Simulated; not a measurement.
**Molecular dynamics of AlClH4**

The input (input.yaml):

```yaml
crystal:
  periodic: [false, false, false]
  atoms:
    - { symbol: Al, position_ang: [-0.4354, -0.5372, -0.0557] }
    - { symbol: Cl, position_ang: [0.8184, 1.3336, -1.3523] }
    - { symbol: H, position_ang: [0.0917, -1.9569, -0.3204] }
    - { symbol: H, position_ang: [-1.9472, -0.3286, 0.124] }
    - { symbol: H, position_ang: [0.8203, 0.9504, 0.3655] }
    - { symbol: H, position_ang: [0.6522, 0.5387, 1.239] }
magnetization:
  spin_polarized: true
basis:
  gaussian: { orbitals: def2-SVP }
hamiltonian:
  xc: b3lyp
  dispersion: d4
md:
  timestep: 0.5
  n_steps: 150
  ensemble: nve
  temperature: 1000.0
  initial_velocities: maxwell_boltzmann
  seed: 968425
```

Command:

```bash
$ dft run input.yaml --threads 1 --pin off --max-ram 2048MiB --backend cpu --events-out ev --progress --plain --runs-dir out
```

It starts from a rough guess of a transition structure, not a stationary point.

Output, in part (step lines, the closing report, with atoms numbered from 0):

```
md step     0: t =     0.00 fs  T =  1000.0 K  F+E_penalty+E_count = -19179.26097181 eV  E_kin = 0.517040 eV  conserved = -19178.74393182 eV  (24 SCF iters)
[... lines left out ...]
Total energy: -19179.58253142 eV, -704.8366576417 hartree
Atom 0 at    -0.370884    -0.432821    -0.188278 Å, force     1.190544    -0.069936    -0.671294 eV/Å
Atom 1 at     0.741222     1.291317    -1.485440 Å, force    -1.478033    -1.839649     1.663628 eV/Å
Atom 2 at    -0.056070    -1.983996    -0.631795 Å, force     0.013332     0.872753    -0.309828 eV/Å
Atom 3 at    -1.189837    -0.622514     1.235162 Å, force     0.275025     1.037378    -0.675875 eV/Å
Atom 4 at     0.613128     0.073978     4.487680 Å, force    -1.403087    -0.798259    -0.141260 eV/Å
Atom 5 at     1.237110     0.429239     4.548174 Å, force     1.402218     0.797714     0.134628 eV/Å
Dipole moment:    -0.276906    -0.123022     0.212963 e Å
```

The steps, from the saved trajectory:

```csv
time (fs),T (K),potential energy less start (eV),conserved less start (meV/atom)
0.0,1000,0.000,0.00
2.5,694,0.159,0.10
5.0,687,0.163,0.11
7.5,782,0.110,-0.36
10.0,653,0.180,0.15
12.5,1026,-0.014,-0.12
15.0,1014,-0.006,0.25
17.5,1780,-0.406,-0.41
20.0,1773,-0.397,0.50
22.5,2070,-0.553,-0.02
25.0,2424,-0.736,0.08
27.5,2960,-1.012,0.25
30.0,3377,-1.233,-0.59
32.5,2944,-1.004,0.27
35.0,3137,-1.109,-0.73
37.5,2806,-0.939,-0.78
40.0,1964,-0.496,0.35
42.5,2118,-0.582,-0.64
45.0,1979,-0.507,-0.07
47.5,1940,-0.485,0.15
50.0,2327,-0.688,-0.30
52.5,2387,-0.713,0.67
55.0,2606,-0.831,-0.11
57.5,2643,-0.850,0.00
60.0,2728,-0.890,0.58
62.5,3006,-1.040,-0.44
65.0,2675,-0.865,0.17
67.5,2626,-0.841,-0.13
70.0,2448,-0.753,-0.73
72.5,1618,-0.318,0.34
75.0,1614,-0.321,-0.62
```

The run went to its last step. The conserved energy stayed within 0.86 meV per atom of its start (net change -0.62 meV per atom), so the integration is sound. The system heated up, since it started high on the potential surface and ran downhill. A run of 0.075 ps of so small a system gives no equilibrium averages. The orbitals stay closed-shell, which can raise the energy where a bond breaks towards radicals; this wasn't checked here.

The step under study would form Al1–H6, Cl2–H5 and break Al1–Cl2, H5–H6. These pairs go: Al1–H6 2.00 → 5.08 Å, Cl2–H5 1.76 → 6.10 Å, Al1–Cl2 2.60 → 2.43 Å, H5–H6 0.98 → 0.72 Å. In the last frame they stand as before the step (other bonds may differ from the relaxed reactants and products). It ends as AlClH2 + H2. Pairs count as bonded within 1.25 times the sum of covalent radii (0.12 Å more for H–H).

Last frame:

```xyz
6
Properties=species:S:1:pos:R:3
Al -0.371 -0.433 -0.188
Cl 0.741 1.291 -1.485
H -0.056 -1.984 -0.632
H -1.190 -0.623 1.235
H 0.613 0.074 4.488
H 1.237 0.429 4.548
```

Time of the run: 8 min on 1 thread of Arm Neoverse N1, on a shared host, peak memory 0.13 GiB.
